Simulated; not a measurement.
A run for the program: R-RI-MP2/aug-cc-pV(Q+d)Z on C2H4 (SMILES C=C). Files ending in .json are basis or fitting sets from the Basis Set Exchange.

Input:
```yaml
crystal:
  periodic: [false, false, false]
  atoms:
    - {symbol: C, position_ang: [0.33133159, -0.46492139, 3.53981160]}
    - {symbol: C, position_ang: [-0.12739557, 0.77466252, 3.45040976]}
    - {symbol: H, position_ang: [1.36871015, -0.70381235, 3.33950235]}
    - {symbol: H, position_ang: [-0.31215316, -1.29233475, 3.81275121]}
    - {symbol: H, position_ang: [-1.16560197, 1.01346144, 3.64621260]}
    - {symbol: H, position_ang: [0.51562121, 1.60100664, 3.17301105]}
basis:
  gaussian:
    orbitals: aug-cc-pV_Q+d_Z.json
    fitting: {mean_field: def2-universal-JKFIT, correlation: aug-cc-pVQZ-RIFIT.json}
magnetization: {spin_polarized: false}
correlation: {method: mp2, electrons: outside_noble_gas}
scf: {lower_state_search: off}
```

The head of its log:

```
WARN dft: RAYON_NUM_THREADS=1 ignored (pool sized by the plan → 1); use --threads N
Functional definition: HF
these checks for a lower state are left out or cut short: stability, starts, cluster_reference, orbital_swaps, neighbouring_geometries, increment
integrals: 0.32 GiB planned
222 factors; integrals over basis functions are off by at most 3.7e0 eV
mean field: 0.51 GiB planned
mean field evaluation 1: about -2122.5015 eV, gradient 2.7e1 eV
mean field evaluation 2: about -2124.1165 eV, gradient 1.0e1 eV
mean field evaluation 4: about -2124.3811 eV, gradient 1.4e-1 eV
mean field evaluation 8: about -2124.3813 eV, gradient 2.2e-6 eV
mean field -2124.38129212 eV, -78.0695725280 hartree, gradient 2.2e-6 eV, S^2 0.000000; 0 other end points of the search recorded, 0 dependent functions left out
2 core orbitals not correlated
656 factors; their error is unknown
reference -2124.38129212 eV, -78.0695725280 hartree; 6, 6 occupied and 336, 336 virtual orbitals, 656 factors
```

Problem. What total energy does the run end on?

Solution. -78.4275 hartree.
